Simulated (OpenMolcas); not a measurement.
**A workflow on O2F (SMILES [O]OF)**

We compute the energy (doublet O2F, ROHF/6-31G**), then the energy (doublet O2F, CASSCF(5,5)/6-31G**), then the energy (doublet O2F, CASPT2(5,5)/6-31G**), then a single-point energy (singlet O2F+, CASPT2(4,5)/6-31G**) of FO2. 

The results are computed with OpenMolcas 26.06.

1 further run of the same task is left out (set aside as unsound or not needed).

## 1. The system as given

O2F has 3 atoms, charge 0, and is taken as a doublet. As SMILES, `[O]OF`. The shape is that of a GFN2-xTB optimisation.

Bond lengths: O1–O2 1.194 Å. A long bond or contact: O2–F3 1.563 Å.

## 2. A single-point energy at ROHF/6-31G(d,p) (Cartesian functions) (run 1)

Input file step1.input:

```
* FO2 Hartree-Fock

&gateway
 coord
 3
 angstrom
 O        0.949760      -0.292600       0.491570
 O        0.124690       0.486900       0.122000
 F       -1.074440      -0.194290      -0.613560
 basis=6-31G**
 group=NoSym

&seward

&scf
 uhf
 spin=2
 prorbitals=1 1

&rasscf
 fileorb=$Project.UnaOrb
 spin=2
 nactel=1 0 0
 inactive=12
 ras2=1
 outorbitals=Canonical
 orblisting=Nothing
```

Started as:

```
$ export MOLCAS_MEM=1860
$ pymolcas step1.input > step1.log
```

The program printed:

```text
--- Start Module: gateway ---
[...]
--- Stop Module: gateway /rc=_RC_ALL_IS_WELL_ ---
[...]
      Basis functions           45
[...]
--- Start Module: scf ---
[...]
       Convergence after  54 Iterations
[...]
::    Total SCF energy                               -248.9077602903
[...]
      Total spin, S                                     0.7611881444
[...]
--- Stop Module: scf /rc=_RC_ALL_IS_WELL_ ---
[...]
--- Start Module: rasscf ---
[...]
      Number of active orbitals                  1
[...]
      Spin quantum number                      0.5
[...]
      Active orbitals                            1
[...]
      Number of CSFs                             1
[...]
      Number of root(s) required                 1
[...]
      Convergence after 12 iterations
[...]
      printout of CI-coefficients larger than  0.05 for root  1
      energy=    -248.880480
      conf/sym  1     Coeff  Weight
             1  u   1.00000 1.00000
      Natural orbitals and occupation numbers for root  1
      sym 1:   1.000000
      ************************************************************************************************************************
      *                                                    Final results                                                     *
[...]
::    RASSCF root number  1 Total energy:   -248.88048049
[...]
      Total electronic charge=   25.000000
      Total            charge=   -0.000000
[...]
      Dipole Moment (debye):
      Origin of the operator (angstrom)=   -0.0633   -0.0114   -0.0361
                   X=  1.1844E+00               Y=  3.3090E-01               Z=  6.8914E-01           Total=  1.4097E+00
      Quadrupole Moment (debye*angstrom):
[...]
--- Stop Module: rasscf /rc=_RC_ALL_IS_WELL_ ---
[...]
```

Wall time 4.8 s (1 thread of Arm Neoverse V1, shared host); peak memory 0.38 GiB.

## 3. The energy at CASSCF(5,5)/6-31G(d,p) (Cartesian functions) (run 2)

Input file step2.input:

```
* FO2 CASSCF

&GATEWAY
  Coord
  3
  angstrom
  O        0.949760      -0.292600       0.491570
  O        0.124690       0.486900       0.122000
  F       -1.074440      -0.194290      -0.613560
  Basis=6-31G**
  Group=NoSym

&SEWARD

&RASSCF
  FileOrb=$CurrDir/step1.RasOrb
  Spin=2
  Nactel=5 0 0
  Inactive=10
  Ras2=5
  OrbListing=Nothing
```

Started as:

```
$ export MOLCAS_MEM=1860
$ pymolcas step2.input > step2.log
```

The program printed:

```text
--- Start Module: gateway ---
[...]
--- Stop Module: gateway /rc=_RC_ALL_IS_WELL_ ---
--- Start Module: seward ---
[...]
      Basis functions           45
--- Stop Module: seward /rc=_RC_ALL_IS_WELL_ ---
--- Start Module: rasscf ---
[...]
      Number of active orbitals                  5
[...]
      Spin quantum number                      0.5
[...]
      Active orbitals                            5
[...]
      Number of CSFs                            75
[...]
      Number of root(s) required                 1
[...]
      Convergence after 57 iterations
[...]
      printout of CI-coefficients larger than  0.05 for root  1
      energy=    -248.972773
      conf/sym  11111     Coeff  Weight
             1  22u00  -0.95198 0.90628
             9  u2d0u  -0.05746 0.00330
            30  20u20  -0.28261 0.07987
      Natural orbitals and occupation numbers for root  1
      sym 1:   1.986979   1.832345   1.001127   0.168339   0.011209
      ************************************************************************************************************************
      *                                                    Final results                                                     *
[...]
::    RASSCF root number  1 Total energy:   -248.97277313
[...]
      Total electronic charge=   25.000000
      Total            charge=   -0.000000
[...]
      Dipole Moment (debye):
      Origin of the operator (angstrom)=   -0.0633   -0.0114   -0.0361
                   X=  2.8443E-01               Y=  2.6207E-01               Z=  1.8545E-01           Total=  4.2892E-01
      Quadrupole Moment (debye*angstrom):
[...]
--- Stop Module: rasscf /rc=_RC_ALL_IS_WELL_ ---
[...]
```

Run time: 4.5 s. Hardware: 1 thread of Arm Neoverse V1, shared host; peak memory 0.38 GiB.

## 4. A single-point energy at CASPT2(5,5)/6-31G(d,p) (Cartesian functions, ipea shift 0.25 Eh, pt2 variant SS) (run 3)

Input file step3.input:

```
>>> EXPORT MOLCAS_PRINT=2

&GATEWAY
 Coord
 3
 angstrom
 O        0.949760      -0.292600       0.491570
 O        0.124690       0.486900       0.122000
 F       -1.074440      -0.194290      -0.613560
 Basis
 6-31G**
 Group
 NoSym

&SEWARD

&RASSCF
 FileOrb
 $CurrDir/step2.RasOrb
 Spin
 2
 Nactel
 5 0 0
 Inactive
 10
 Ras2
 5
 OrbListing
 Nothing

&CASPT2
 Imaginary
 0.2
```

Started as:

```
$ export MOLCAS_MEM=1860
$ pymolcas step3.input > step3.log
```

The program printed:

```text
--- Start Module: gateway ---
[...]
--- Stop Module: gateway /rc=_RC_ALL_IS_WELL_ ---
[...]
      Basis functions           45
[...]
--- Start Module: rasscf ---
[...]
      Number of active orbitals                  5
[...]
      Spin quantum number                      0.5
[...]
      Active orbitals                            5
[...]
      Number of CSFs                            75
[...]
      Number of root(s) required                 1
[...]
      Convergence after  4 iterations
[...]
      printout of CI-coefficients larger than  0.05 for root  1
      energy=    -248.972773
      conf/sym  11111     Coeff  Weight
             1  22u00  -0.95199 0.90628
             9  u2d0u  -0.05746 0.00330
            30  20u20  -0.28261 0.07987
      Natural orbitals and occupation numbers for root  1
      sym 1:   1.986979   1.832346   1.001127   0.168338   0.011209
      ************************************************************************************************************************
      *                                                    Final results                                                     *
[...]
::    RASSCF root number  1 Total energy:   -248.97277313
[...]
      Total electronic charge=   25.000000
      Total            charge=   -0.000000
[...]
      Dipole Moment (debye):
      Origin of the operator (angstrom)=   -0.0633   -0.0114   -0.0361
                   X=  2.8444E-01               Y=  2.6205E-01               Z=  1.8547E-01           Total=  4.2893E-01
      Quadrupole Moment (debye*angstrom):
[...]
--- Stop Module: rasscf /rc=_RC_ALL_IS_WELL_ ---
--- Start Module: caspt2 ---
[...]
      E2 (Variational):          -0.4583668329
      Total energy:            -249.4311399666
[...]
      Reference weight:           0.89107
[...]
::    CASPT2 Root  1     Total energy:   -249.43113997
[...]
--- Stop Module: caspt2 /rc=_RC_ALL_IS_WELL_ ---
[...]
```

It took 2.3 s on 1 thread of Arm Neoverse V1, shared host; peak memory 0.38 GiB.

## 5. The singlet cation: the energy at CASPT2(4,5)/6-31G(d,p) (Cartesian functions, ipea shift 0.25 Eh, pt2 variant SS) (run 4)

Input file step4.input:

```
* FO2 CASPT2

&GATEWAY
 Coord
 3
 angstrom
 O        0.949760      -0.292600       0.491570
 O        0.124690       0.486900       0.122000
 F       -1.074440      -0.194290      -0.613560
 Basis=6-31G**
 Group=NoSym

&SEWARD

&RASSCF
 FileOrb=$CurrDir/step2.RasOrb
 Spin=1
 Nactel=4 0 0
 Inactive=10
 Ras2=5
 OrbListing=Nothing

&CASPT2
 Imaginary=0.2
```

Started as:

```
$ export MOLCAS_MEM=1860
$ pymolcas step4.input > step4.log
```

The program printed:

```text
--- Start Module: gateway ---
[...]
--- Stop Module: gateway /rc=_RC_ALL_IS_WELL_ ---
[...]
      Basis functions           45
[...]
--- Start Module: rasscf ---
[...]
      Number of active orbitals                  5
[...]
      Spin quantum number                      0.0
[...]
      Active orbitals                            5
[...]
      Number of CSFs                            50
[...]
      Number of root(s) required                 1
[...]
      Convergence after 12 iterations
[...]
      printout of CI-coefficients larger than  0.05 for root  1
      energy=    -248.555866
      conf/sym  11111     Coeff  Weight
             1  22000  -0.91030 0.82864
            10  20020   0.29219 0.08537
            15  udud0  -0.06972 0.00486
            20  02200   0.26714 0.07136
            45  00220  -0.08982 0.00807
      Natural orbitals and occupation numbers for root  1
      sym 1:   1.834217   1.806745   0.163914   0.193236   0.001889
      ************************************************************************************************************************
      *                                                    Final results                                                     *
[...]
::    RASSCF root number  1 Total energy:   -248.55586581
[...]
      Total electronic charge=   24.000000
      Total            charge=    1.000000
[...]
      Dipole Moment (debye):
      Origin of the operator (angstrom)=   -0.0633   -0.0114   -0.0361
                   X=  1.4619E+00               Y=  5.5758E-01               Z=  8.6692E-01           Total=  1.7888E+00
      Center of Charge (angstrom)
[...]
--- Stop Module: rasscf /rc=_RC_ALL_IS_WELL_ ---
[...]
      E2 (Variational):          -0.4312995076
      Total energy:            -248.9871653152
[...]
      Reference weight:           0.89358
[...]
::    CASPT2 Root  1     Total energy:   -248.98716532
[...]
```

Run time: 2.6 s. Hardware: 1 thread of Arm Neoverse V1, shared host; peak memory 0.38 GiB.

## 6. Overview of the runs

```
run                                                                          level      active rule  inactive  partner  energy (Eh)  dipole moment (D) of the reference  wall time
  1                                             ROHF/6-31G** (Cartesian functions)                –         –     base  -248.880480                                1.41      4.8 s
  2                                      CASSCF(5,5)/6-31G** (Cartesian functions)  frontier window        10     base            –                                   –      4.5 s
  3  CASPT2(5,5)/6-31G** (Cartesian functions, ipea shift 0.25 Eh, pt2 variant SS)  frontier window        10     base            –                                   –      2.3 s
  4  CASPT2(4,5)/6-31G** (Cartesian functions, ipea shift 0.25 Eh, pt2 variant SS)  frontier window        10   cation            –                                   –      2.6 s
```

## 7. Summary of results

```
                          quantity          value
 run 1, ROHF/6-31G**: total energy  -248.88048 Eh
run 1, ROHF/6-31G**: dipole moment         1.41 D
```

All runs together took 14 s, the longest 4.8 s. 3 of the 4 runs ended normally but are set aside, since settings or state are in doubt.
